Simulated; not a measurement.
Born–Oppenheimer molecular dynamics of C2H7O (10 atoms, charge 0, multiplicity 2). It starts from a rough guess of a transition structure, not a stationary point.

Computed with UKS BHLYP/6-31G* in the program.

| Property | Result |
| --- | --- |
| ensemble | NVE (velocity Verlet) |
| time step | 0.5 fs |
| steps asked | 150 |
| starting velocities drawn for | 600 K |
| seed | 493409 |

First frame:

```xyz
10
Properties=species:S:1:pos:R:3
H -0.937 0.904 -0.631
C 0.206 0.101 -0.536
C 0.472 -0.065 0.938
O -0.025 -1.066 -1.247
H -1.756 1.437 -0.687
H 0.959 0.678 -1.068
H -0.339 -0.615 1.418
H 0.556 0.910 1.412
H 1.404 -0.612 1.105
H -0.541 -1.673 -0.704
```

(1) What does the run give?

(2) What happens to the structure?

(3) How do temperature and energy run in time?

Answers

(1) All steps were run.

| Quantity | Value |
| --- | --- |
| steps done | 150 |
| time covered | 75 fs |
| mean temperature over the second half | 883 K |
| spread of the potential energy over the second half | 8.5 meV per atom |
| mean potential energy of the second half above the start | -29.2 meV per atom |

The conserved energy stayed within 0.67 meV per atom of its start (net change -0.27 meV per atom), so the integration is sound. The system heated up, since it started high on the potential surface and ran downhill. A run of 0.075 ps of so small a system gives no equilibrium averages.

(2) The step under study would form H1–H5 and break H1–C2. These pairs go: H1–H5 0.98 → 0.77 Å, H1–C2 1.40 → 7.01 Å. In the last frame they stand as after the step (other bonds may differ from the relaxed reactants and products). It ends as C2H5O + H2. Pairs count as bonded within 1.25 times the sum of covalent radii (0.12 Å more for H–H). Another seed would give other details.

(3) 
```csv
time (fs),T (K),potential energy less start (eV),conserved less start (meV/atom)
0.0,600,0.000,0.00
2.5,453,0.156,0.36
5.0,469,0.136,0.03
7.5,590,0.010,-0.06
10.0,793,-0.198,0.18
12.5,988,-0.405,-0.32
15.0,957,-0.372,-0.33
17.5,756,-0.158,0.38
20.0,969,-0.386,-0.39
22.5,1009,-0.427,-0.39
25.0,764,-0.165,0.44
27.5,943,-0.359,-0.41
30.0,943,-0.358,-0.33
32.5,879,-0.286,0.29
35.0,909,-0.322,-0.28
37.5,920,-0.335,-0.43
40.0,729,-0.130,0.43
42.5,996,-0.413,-0.35
45.0,1062,-0.482,-0.37
47.5,872,-0.278,0.33
50.0,873,-0.284,-0.18
52.5,904,-0.317,-0.32
55.0,808,-0.211,0.32
57.5,878,-0.288,-0.04
60.0,992,-0.409,-0.34
62.5,808,-0.211,0.37
65.0,871,-0.280,0.03
67.5,897,-0.309,-0.22
70.0,794,-0.197,0.31
72.5,849,-0.255,0.22
75.0,995,-0.411,-0.27
```

Run time: 7.6 min on 1 thread of Arm Neoverse V1, on a shared host, peak memory 0.14 GiB.
